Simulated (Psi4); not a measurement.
# H2NO (SMILES N[O]), step by step, part 2 of 2

Psi4 1.11. The steps go on from the part before.

### 3 Vibrational wavenumbers at UHF/pcseg-1 (density fitting) (run 2)

Input file h2no.inp:

```
memory 1600 mb

molecule {
  0 2
  N      0.003428     0.069095    -0.126702
  O      0.787507     0.334576     0.831895
  H     -0.948983     0.360720    -0.020874
  H      0.169174    -0.788369    -0.617227
}

set reference uhf
set t 298.15
set rotational_symmetry_number 1

E, wfn = frequencies("scf/pcseg-1", return_wfn=True)
```

Run with:

```sh
psi4 -n 1 h2no.inp h2no.out
```

h2no.out, cut to the lines that bear on the results:

```text
[...]
  Running in c1 symmetry.
[...]
  Nuclear repulsion =   35.478900591142356
[...]
  Multiplicity = 2
[...]
  Nalpha       = 9
  Nbeta        = 8
[...]
    Number of basis functions: 38
[...]
   @DF-UHF iter   1:  -130.28890338061959   -5.44999e-01   9.00230e-03 DIIS/ADIIS
[...]
  -Total Gradient:
     Atom            X                  Y                   Z
    ------   -----------------  -----------------  -----------------
       1        0.000002425903    -0.000004308828     0.000012323770
       2        0.000001382484     0.000002605664    -0.000002389933
       3       -0.000000574415    -0.000000574966    -0.000005705325
       4       -0.000003233973     0.000002278130    -0.000004228512
[...]
   @DF-UHF iter  17:  -130.35987950236304   -3.69482e-13   3.76373e-09 DIIS
[...]
   @S^2 Observed:                7.624434806E-01
[...]
  @DF-UHF Final Energy:  -130.35987950236304
   => Energetics <=
    Nuclear Repulsion Energy =             35.4789005911423558
    One-Electron Energy =                -248.8607093364698244
    Two-Electron Energy =                  83.0219292429644327
    Total Energy =                       -130.3598795023630430
  UHF NO Occupations:
  HONO-2 :    7  A 1.9987482
  HONO-1 :    8  A 1.9957398
[...]
 Multipole Moments:
 ------------------------------------------------------------------------------------
     Multipole            Electronic (a.u.)      Nuclear  (a.u.)        Total (a.u.)
 ------------------------------------------------------------------------------------
 L = 1.  Multiply by 2.5417464519 to convert [e a0] to [Debye]
 Dipole X            :          0.5994982           -1.4224748           -0.8229766
 Dipole Y            :          0.2580286           -0.7446959           -0.4866673
 Dipole Z            :          0.6268688           -1.2322031           -0.6053344
 Magnitude           :                                                    1.1316206
[...]
  ==> Harmonic Vibrational Analysis <==
[...]
  Freq [cm^-1]                 594.2131           1420.2381           1446.0449
[...]
  Freq [cm^-1]                1803.0448           3706.6108           3854.9357
[...]
  Total E_0, Enthalpy at 0 [K]                                                         -130.33066180 [Eh]
[...]
  Total H, Enthalpy at  298.15 [K]                                                     -130.32670754 [Eh]
[...]
  Total G, Gibbs energy at  298.15 [K]                                                 -130.35314983 [Eh]
[...]
```

On the terminal:

```text
Warning: used thermodynamics relations inappropriate for low-frequency modes: ['594.2131']
```

Run time: 3.3 s. Hardware: 1 thread of Intel Xeon 6975P-C (Granite Rapids), shared host; peak memory 0.22 GiB.

### 4 A single-point energy at UMP2/def2-TZVPP (density fitting, density fitting for correlation) (run 3)

Input file h2no.sdf:

```

     RDKit          3D

  4  3  0  0  0  0  0  0  0  0999 V2000
    0.0034    0.0691   -0.1267 N   0  0  0  0  0  0  0  0  0  0  0  0
    0.7875    0.3346    0.8319 O   0  0  0  0  0  1  0  0  0  0  0  0
   -0.9490    0.3607   -0.0209 H   0  0  0  0  0  0  0  0  0  0  0  0
    0.1692   -0.7884   -0.6172 H   0  0  0  0  0  0  0  0  0  0  0  0
  2  1  1  0
  3  1  1  0
  4  1  1  0
M  RAD  1   2   2
M  END
$$$$
```

Input file calc.py:

```python
import psi4
from rdkit import Chem

psi4.set_memory(1600000000)
psi4.set_num_threads(1)
psi4.set_output_file('run.log', False)

rd = Chem.SDMolSupplier('h2no.sdf', removeHs=False, sanitize=False)[0]
xyz = rd.GetConformer().GetPositions()
atoms = '\n'.join(f'{a.GetSymbol()} {x:.4f} {y:.4f} {z:.4f}' for a, (x, y, z) in zip(rd.GetAtoms(), xyz))
mol = psi4.geometry('0 2\n' + atoms + '\nsymmetry c1')

psi4.set_options({
    'reference': 'uhf',
    'num_frozen_docc': 2,
})

e_tot = psi4.energy('mp2/def2-TZVPP')
print(f'mp2/def2-TZVPP energy: {e_tot:.10f} Eh')
```

Run with:

```sh
python calc.py
```

run.log, cut to the lines that bear on the results:

```text
[...]
  Running in c1 symmetry.
[...]
  Nuclear repulsion =   35.478486210774335
[...]
  Multiplicity = 2
[...]
  Nalpha       = 9
  Nbeta        = 8
[...]
    Number of basis functions: 90
[...]
   @DF-UHF iter   1:  -130.38366293343711   -5.72706e-01   3.95489e-03 ADIIS/DIIS
[...]
   @DF-UHF iter  17:  -130.45574573017848   -1.81899e-12   4.98409e-09 DIIS
[...]
   @S^2 Observed:                7.666852436E-01
[...]
    Orbital Energies [Eh]
    ---------------------
    Alpha Occupied:
       1A    -20.611202     2A    -15.643177     3A     -1.483497
       4A     -1.078143     5A     -0.766153     6A     -0.707439
       7A     -0.674712     8A     -0.491811     9A     -0.420134
    Alpha Virtual:
      10A      0.127103    11A      0.183336    12A      0.291507
      13A      0.454889    14A      0.487389    15A      0.542377
      16A      0.549053    17A      0.597940    18A      0.629069
      19A      0.634805    20A      0.646694    21A      0.663827
      22A      0.824341    23A      0.880284    24A      0.997362
      25A      1.121995    26A      1.183138    27A      1.258379
[...]
  @DF-UHF Final Energy:  -130.45574573017848
   => Energetics <=
    Nuclear Repulsion Energy =             35.4784862107743351
    One-Electron Energy =                -249.0300373125582496
    Two-Electron Energy =                  83.0958053716054224
    Total Energy =                       -130.4557457301784780
  UHF NO Occupations:
  HONO-2 :    7  A 1.9984873
  HONO-1 :    8  A 1.9941353
[...]
 Multipole Moments:
 ------------------------------------------------------------------------------------
     Multipole            Electronic (a.u.)      Nuclear  (a.u.)        Total (a.u.)
 ------------------------------------------------------------------------------------
 L = 1.  Multiply by 2.5417464519 to convert [e a0] to [Debye]
 Dipole X            :          0.6422899           -1.4224373           -0.7801474
 Dipole Y            :          0.2849287           -0.7447672           -0.4598385
 Dipole Z            :          0.6554331           -1.2322086           -0.5767755
 Magnitude           :                                                    1.0736626
[...]
```

Standard output:

```text
mp2/def2-TZVPP energy: -130.8755274087 Eh
```

It took 1.6 s on 1 thread of Intel Xeon 6975P-C (Granite Rapids), shared host; peak memory 0.23 GiB.

### 5 Outcome

This closing draws on all 2 parts.

| quantity | value |
| --- | --- |
| run 1, UHF/pcseg-1: total energy at the end | -130.35988 Eh |
| run 1, UHF/pcseg-1: dipole moment | 2.88 D |
| run 1, UHF/pcseg-1: HOMO energy (highest over α and β) | -11.43 eV |
| run 1, UHF/pcseg-1: LUMO energy (lowest over α and β) | 4.11 eV |
| run 1, UHF/pcseg-1: ⟨S²⟩ | 0.762 |
| run 2, UHF/pcseg-1: lowest harmonic wavenumber | 594 cm⁻¹ |
| run 2, UHF/pcseg-1: highest harmonic wavenumber | 3855 cm⁻¹ |
| run 2, UHF/pcseg-1: zero-point energy | 76.7 kJ/mol |
| run 2, UHF/pcseg-1: ideal-gas entropy at 298.15 K (symmetry number 1 as used) | 55.7 cal/(mol K) |
| run 3, UMP2/def2-TZVPP: total energy | -130.87553 Eh |
| run 3, UMP2/def2-TZVPP: HOMO energy (Hartree–Fock orbitals) (highest over α and β) | -11.43 eV |
| run 3, UMP2/def2-TZVPP: LUMO energy (Hartree–Fock orbitals) (lowest over α and β) | 3.46 eV |
| run 3, UMP2/def2-TZVPP: correlation energy (2 core orbitals frozen) | -419.8 mEh |
| run 3, UMP2/def2-TZVPP: ⟨S²⟩ of the reference determinant | 0.767 |

In words: The optimisation (run 1, UHF/pcseg-1) took 7 steps and changed the energy by -0.030 eV. All 6 modes (run 2, UHF/pcseg-1) are real, so the shape is a minimum at this level.
